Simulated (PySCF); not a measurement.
Compound: C2H2Cl2F2.
Z-matrix (Å and degrees, PBE0-D3(BJ)/def2-SVP geometry), rows numbered from 1:
```
F 
C   1  1.3393
F   2  1.3314  1  107.76
Cl  2  1.7731  1  108.69  3   117.92
C   2  1.5170  1  107.87  3  -120.02
Cl  5  1.7628  2  112.75  1   177.37
H   5  1.0970  2  108.86  1   -60.96
H   5  1.0993  2  107.22  1    57.44
```

The computed photoelectron lines, unassigned: C 1s: 293.48 (area 1), 297.72 (area 1) eV; F 1s: 694.25 eV; Cl 1s: 2829.48 (area 1), 2829.55 (area 1) eV; Cl 2p3/2: 206.86 (area 1), 206.96 (area 1) eV.

Computed with delta-SCF UKS SCAN, pcX-2 on the ionised atom, pcseg-1 elsewhere, spin-free X2C (PySCF 2.14.0). One conformer (not necessarily the lowest) at the PBE0-D3(BJ)/def2-SVP geometry, without solvent, vibrations or thermal averaging.

Task: Which carbon gives which C 1s line?

Result: 293.48 eV: C5 (sp3 C–Cl carbon); 297.72 eV: C2 (CF2 carbon). The listed C 1s values span 4.24 eV, from C5 (bonded to Cl, C and 2 H) to C2 (bonded to 2 F, Cl and C). Summing the Pauling electronegativity differences to the bonded atoms, each weighted by its formal bond order, gives -0.09 for the lowest site and +3.47 for the highest.

Bonded neighbours of each site: F1/F3: C; C2: 2 F, Cl and C; Cl4: C; C5: Cl, C and 2 H; Cl6: C.

Task: Which photon energy gives electrons from Cl 2p3/2 of Cl6 a kinetic energy of 50 eV, and what is their de Broglie wavelength?

Result: hν = 206.86 + 50 = 256.86 eV, recoil neglected; λ = 12.264 Å/√(E/eV) = 1.73 Å.

Topologically equivalent atoms share the value of their first member; where this conformer doesn't relate them by symmetry, their own values could differ. The 2p values add to the ΔSCF energy of one spin-free hole a correction within the shell (spin–orbit coupling, ligand field). 2p1/2 minus 2p3/2 (ligand field included): Cl 1.65 eV.

On one thread of an Arm Neoverse V2, no GPU, shared host, this took 25 s and 0.54 GiB of memory at its peak.
